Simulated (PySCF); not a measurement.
# wB97X/aug-cc-pVDZ run of C2H3FO (acetyl fluoride)

What is the energy change on altering one bond length of C2H3FO (acetyl fluoride) at wB97X/aug-cc-pVDZ? The job is set up through a Python script.

The calculation is run with PySCF 2.14.0.

2 further runs of the same task are left out: 2 set aside as unsound or not needed. Runs told in other sessions of the task aren't counted.

## 1. The molecule

C2H3FO has 7 atoms, charge 0, and is taken as a singlet. As SMILES, `CC(=O)F`. The shape is that of a GFN2-xTB optimisation.

Bond lengths: C1–C2 1.485 Å, C2–O3 1.178 Å, C2–F4 1.369 Å, C1–H5 1.085 Å, C1–H6 1.089 Å, C1–H7 1.089 Å. Angles: C1–C2–O3 130.8°, C1–C2–F4 110.2°, O3–C2–F4 119.0°, C2–C1–H5 110.1°, C2–C1–H6 109.3°, C2–C1–H7 109.1°, H5–C1–H6 110.5°, H5–C1–H7 110.2°, H6–C1–H7 107.7°.

## 2. The energy at wB97X/aug-cc-pVDZ

Input file calc.py:

```python
from pyscf import gto, dft

molecule = gto.M(
    atom='''
C    0.487480   0.014070   0.446580
C   -0.696460  -0.034420  -0.448050
O   -1.843570  -0.137060  -0.201820
F   -0.304710   0.066810  -1.755740
H    0.179210  -0.110540   1.479800
H    1.186800  -0.769790   0.161010
H    0.991240   0.970930   0.318210
''',
    max_memory=1860,
    spin=0,
    verbose=3,
    basis='aug-cc-pvdz',
)

ks = dft.RKS(molecule)
ks.xc = 'wb97x'
ks.grids.level = 5
ks.conv_tol = 1e-10
ks.kernel()
if not ks.converged:
    ks = ks.newton().run(ks.mo_coeff, ks.mo_occ)

energy = ks.e_tot
print('E = %.10f Eh' % energy)
```

Command:

```console
$ OMP_NUM_THREADS=1 python calc.py
```

Output:

```text
converged SCF energy = -253.07041437788
E = -253.0704143779 Eh
```

Wall time 40 s (1 thread of Arm Neoverse V1, shared host); peak memory 0.64 GiB.

## 3. The distorted shape, same level

Input file calc.py:

```python
from pyscf import gto, dft

mol = gto.M(
    atom='''
C    0.277665   0.249249   0.532259
C   -0.906275   0.200759  -0.362371
O   -2.053385   0.098119  -0.116141
F   -0.514525   0.301989  -1.670061
H   -0.030605   0.124639   1.565479
H    1.186800  -0.769790   0.161010
H    0.781425   1.206109   0.403889
''',
    basis='aug-cc-pvdz',
    charge=0,
    spin=0,
    max_memory=1860,
    verbose=3,
)

mf = dft.RKS(mol)
mf.xc = 'wb97x'
mf.grids.level = 5
mf.conv_tol = 1e-10
mf.kernel()
if not mf.converged:
    mf = mf.newton().run(mf.mo_coeff, mf.mo_occ)

energy = mf.e_tot
print('E = %.10f Eh' % energy)
```

Command:

```console
$ OMP_NUM_THREADS=1 python calc.py
```

Output:

```text
converged SCF energy = -253.033285390232
E = -253.0332853902 Eh
```

Run time: 44 s. Hardware: 1 thread of Arm Neoverse V1, shared host; peak memory 0.65 GiB.

## 4. Results

Level: wB97X/aug-cc-pVDZ.

```
                                                         quantity          value
                                        first shape: total energy  -253.07041 Eh
                                       first shape: dipole moment         3.10 D
                                         first shape: HOMO energy      -11.59 eV
                                         first shape: LUMO energy        1.04 eV
                                       first shape: HOMO–LUMO gap       12.63 eV
                                    distorted shape: total energy  -253.03329 Eh
                                   distorted shape: dipole moment         3.04 D
                                     distorted shape: HOMO energy      -11.59 eV
                                     distorted shape: LUMO energy        0.83 eV
                                   distorted shape: HOMO–LUMO gap       12.42 eV
energy change with the C1–H6 bond stretched from 1.089 to 1.415 Å       1.010 eV
```

What this shows: With the C1–H6 bond stretched from 1.089 to 1.415 Å the energy rises by 1.01 eV (97 kJ/mol). The first shape isn't relaxed at this level, so the change isn't measured from a minimum. Mulliken charges (first shape) run from -0.45 on F4 to +0.58 on C2; in a basis this large or diffuse they mean little.
